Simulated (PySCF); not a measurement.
Gas-phase basicity (−ΔG): calculation against experiment

These are calculated values, ωB97X-D3(BJ)/def2-TZVP in PySCF (grid level 2) at geometries from PBE0-D3(BJ)/def2-SVP. ωB97X-D3(BJ) is ωB97X-V with D3(BJ) in place of VV10. Zero-point and thermal terms (298.15 K, 1 bar) come from unscaled PBE0-D3(BJ)/def2-SVP harmonic frequencies, with soft modes damped to free rotors in the entropy.

```
                                     molecule  computed / kJ/mol  measured / kJ/mol  difference
                  carbon dioxide, O=C=O (CO2)                518                516           2
                 1,3-butadiyne, C#CC#C (C4H2)                725                713          12
                         ethanol, CCO (C2H6O)                755                745          10
               ethyl formate, CCOC=O (C3H6O2)                777                768           9
                 2-butanone, CCC(C)=O (C4H8O)                810                796          15
       methyl vinyl ketone, C=CC(C)=O (C4H6O)                815                803          13
     ethyl isopropyl ether, CCOC(C)C (C5H12O)                820                814           7
trimethylphosphine oxide, CP(C)(C)=O (C3H9OP)                910                880          30
              isobutylamine, CC(C)CN (C4H11N)                902                891          12
          2-methylthiazole, Cc1nccs1 (C4H5NS)                908                899           9
                 diethylamine, CCNCC (C4H11N)                932                919          13
```

Measured values: NIST Chemistry WebBook, evaluated or the median of agreeing entries. Evaluated proton affinities, basicities and acidities carry uncertainties of about 8 kJ/mol, some more. Mean signed difference 11.8 kJ/mol, mean absolute 11.8 kJ/mol, over these rows.

trimethylphosphine oxide: the gap is larger than usual, and may come from another state, site, conformer or species, from the functional or basis, or from an outlying measurement.

Task: What do calculation and experiment give for methyl acrylate, `C=CC(=O)OC` (C4H6O2)?

Result: Computed 805 kJ/mol, measured 795 kJ/mol.

Differences come from unrounded values, so a last digit can differ from that of the printed terms.

Time and hardware: 12 timed runs behind this (inputs of 3 to 18 atoms) needed 35 s to 17 min of wall time each (median 9.3 min), on one thread of various AMD EPYC, Arm Neoverse and Intel Xeon processors. The hosts were shared with other jobs.
